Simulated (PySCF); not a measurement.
## Vertical ionisation energy: calculation against experiment

Level of theory: B3LYP-D3(BJ)/ma-def2-TZVP single points in PySCF, grid level 2; every species was optimised with PBE0-D3(BJ)/def2-SVP. The prefix ma- adds one diffuse s and one diffuse p function on all atoms but H.

```tsv
molecule	computed / eV	measured / eV	difference
CCOCC (C4H10O)	9.51	9.63	-0.12
hydrogen peroxide, OO (H2O2)	11.43	11.70	-0.26
C (CH4)	14.11	13.60	0.51
F (HF)	16.30	16.12	0.18
```

Measured values: NIST Chemistry WebBook, evaluated or the median of agreeing entries (photoelectron band maxima). Mean signed difference 0.07 eV, mean absolute 0.27 eV, over these rows.

methane: the gap is larger than usual, and may come from another state, site, conformer or species, from an onset or band maximum that doesn't mark the energy named, from the functional or basis, or from an outlying measurement.

Task: What do calculation and experiment give for vinylidene fluoride, `C=C(F)F` (C2H2F2)?

Result: Computed 10.42 eV, measured 10.70 eV.

Differences come from unrounded values, so a last digit can differ from that of the printed terms.

Run times: 5 timed runs behind this (inputs of 2 to 15 atoms) took 5 s to 25 min of wall time each (median 26 s), on one thread of various Arm Neoverse and Intel Xeon processors. The hosts were shared, so the times are rough.
